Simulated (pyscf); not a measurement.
## Four-centre exchange: `[SiH3][Te][SiH3]` + `[Cl][Al]([Cl])[Cl]` → `[SiH3][Cl]` + `[SiH3][Te][Al]([Cl])[Cl]`

Gas phase, singlet surface, charge 0. Bonds broken: Si1–Te2, Al10–Cl11. Bonds formed: Si1–Cl11, Te2–Al10. Single points on ωB97X-D3(BJ)/def2-SVP structures (PySCF, gas phase).

Transition state (Å):

```xyz
13

Si    -2.5222     0.9160     0.4270
Te    -0.6472    -1.0497     1.2015
Si     0.6345    -0.5968    -0.8900
H     -2.5147     0.1597    -0.8575
H     -3.4319     0.4057     1.4787
H     -3.0355     2.2513     0.0035
H      2.0176    -1.1099    -0.7494
H     -0.0947    -1.3155    -1.9700
H      0.5978     0.8669    -1.1420
Al     0.5549     0.8888     2.3680
Cl    -0.8763     2.3732     1.4440
Cl     0.3158     0.9070     4.4528
Cl     2.4621     1.2319     1.5393
```

One imaginary mode, 254i cm⁻¹; descent along it reached the two sides named, in the forms told below.

| bond | change | reactant side (Å) | saddle | product side |
|---|---|---|---|---|
| Si1–Te2 | breaks | 2.513 | 2.8 | 3.8 |
| Al10–Cl11 | breaks | 2.124 | 2.260 | 2.459 |
| Si1–Cl11 | forms | 3.4 | 2.422 | 2.139 |
| Te2–Al10 | forms | 2.7 | 2.562 | 2.497 |

Electronic energies relative to the separated reactants (kJ/mol):

| level | barrier | reaction energy | reverse barrier |
|---|---|---|---|
| ωB97X-D3(BJ)/def2-TZVP | -15.2 | -1.2 | -14.0 |
| PBE/def2-TZVP | 25.1 | +3.4 | 21.7 |
| r²SCAN/def2-TZVP | 21.6 | +4.2 | 17.4 |
| B3LYP-D3(BJ)/def2-TZVP | 12.4 | +0.7 | 11.6 |
| PBE0-D3(BJ)/def2-TZVP | 3.2 | +0.6 | 2.6 |
| M06-2X/def2-TZVP | 19.1 | -1.4 | 20.5 |
| ωB97M-D3(BJ)/def2-TZVP | 22.8 | +1.5 | 21.2 |
| HF/def2-TZVP | 107.1 | +3.6 | 103.4 |

With ωB97M-D3(BJ)/def2-TZVP energies and thermal terms (ideal gas, 1 atm, RRHO with modes under 100 cm⁻¹ raised to 100, one conformer, R ln 2 for chiral ones without a mode under 150 cm⁻¹), in kJ/mol:

| T (K) | ΔH‡ | ΔG‡ | ΔH | ΔG |
|---|---|---|---|---|
| 298 | 26.8 | 81.6 | +3.5 | +5.9 |
| 600 | 28.9 | 136.2 | +3.1 | +8.4 |
| 900 | 31.2 | 189.3 | +2.7 | +11.2 |
| 1200 | 33.5 | 241.6 | +2.5 | +14.0 |

On the reactant side the descent ends in an adduct with a Al–Te contact, 121.4 kJ/mol under the separated species and 106.1 kJ/mol under the saddle at ωB97X-D3(BJ)/def2-TZVP. On the product side the descent ends in an adduct with a Al–Cl contact, 61.2 kJ/mol under the separated species and 47.1 kJ/mol under the saddle at ωB97X-D3(BJ)/def2-TZVP. At ωB97X-D3(BJ) the saddle lies under the separated reactants, which points to a path from their complex (located at ωB97X-D3(BJ) alone). At ωB97X-D3(BJ) the saddle lies under the separated products, which points to a path from their complex (located at ωB97X-D3(BJ) alone), and parting the products costs more than the saddle. What is counted as formed (Al–Te) is already present as a longer contact in the reactant adduct; forming that adduct is a step of its own. What is counted as broken (Al–Cl) persists as a longer contact in the product adduct; parting that adduct is a step of its own. This is the saddle that the search found; another between the same sides may lie lower. Elements past Kr carry the def2 core potentials, without spin-orbit coupling.
